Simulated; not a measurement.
LuIO:
```yaml
crystal:
  lattice:
    - [3.84823, 0.00000, 0.00000]
    - [0.00000, 3.84823, 0.00000]
    - [0.00000, 0.00000, 9.29177]
  atoms:
    - { symbol: Lu, position: [0.00000, 0.50000, 0.38576] }
    - { symbol: Lu, position: [0.50000, 0.00000, 0.61424] }
    - { symbol: I, position: [0.50000, 0.00000, 0.18250] }
    - { symbol: I, position: [0.00000, 0.50000, 0.81750] }
    - { symbol: O, position: [0.00000, 0.00000, 0.50000] }
    - { symbol: O, position: [0.50000, 0.50000, 0.50000] }
```

Relaxed with r²SCAN+D4.

Map the electron localisation function on the plane through (0.000, 0.500, 0.386) spanned by u = [1, 0, 0] and v = [0, 0, 1] in lattice vectors, from r²SCAN+D4 in a plane-wave PAW code.

x is the fraction of u, y of v (the angle between them is 90°; rows are the nearest grid lines); atoms in the plane: Lu at (0.00, 0.00), I at (0.00, 0.43), O at (0.50, 0.11).
```
y \ x   0.000  0.105  0.158  0.263  0.368  0.474  0.526  0.632  0.737  0.842  0.895   1.00
------  -----  -----  -----  -----  -----  -----  -----  -----  -----  -----  -----  -----
1.00    0.775  0.871  0.845  0.231  0.176  0.519  0.519  0.176  0.231  0.845  0.871  0.775
0.925   0.782  0.697  0.537  0.086  0.036  0.051  0.051  0.036  0.086  0.537  0.697  0.782
0.850   0.024  0.024  0.028  0.059  0.084  0.087  0.087  0.084  0.059  0.028  0.024  0.024
0.775   0.014  0.025  0.035  0.051  0.060  0.064  0.064  0.060  0.051  0.035  0.025  0.014
0.700   0.009  0.010  0.012  0.019  0.026  0.029  0.029  0.026  0.019  0.012  0.010  0.009
0.625   0.504  0.376  0.239  0.049  0.013  0.009  0.009  0.013  0.049  0.239  0.376  0.504
0.550   0.756  0.779  0.797  0.733  0.303  0.025  0.025  0.303  0.733  0.797  0.779  0.756
0.450   0.311  0.254  0.481  0.667  0.626  0.083  0.083  0.626  0.667  0.481  0.254  0.311
0.375   0.325  0.483  0.582  0.719  0.604  0.105  0.105  0.604  0.719  0.582  0.483  0.325
0.300   0.701  0.721  0.718  0.531  0.154  0.053  0.053  0.154  0.531  0.718  0.721  0.701
0.225   0.111  0.075  0.058  0.093  0.362  0.567  0.567  0.362  0.093  0.058  0.075  0.111
0.150   0.019  0.030  0.083  0.630  0.816  0.667  0.667  0.816  0.630  0.083  0.030  0.019
0.0750  0.811  0.654  0.351  0.258  0.831  0.708  0.708  0.831  0.258  0.351  0.654  0.811
0.000   0.775  0.871  0.845  0.231  0.176  0.519  0.519  0.176  0.231  0.845  0.871  0.775
```

The density is the valence pseudo-density with augmentation charge, so density and ELF within about 1 Å of a nucleus are not all-electron values.

Space group P4/nmm. A phase with this formula and space group has been measured at room temperature (as given in COD 2216822: Acta Crystallographica Section E 63, i193 (2007)). The cell was relaxed with r²SCAN+D4 under the symmetry of its start; its stability against distortions is not shown here. Spin–orbit coupling is left out wherever it is not named.

Potentials: the later of the program's two PAW sets.
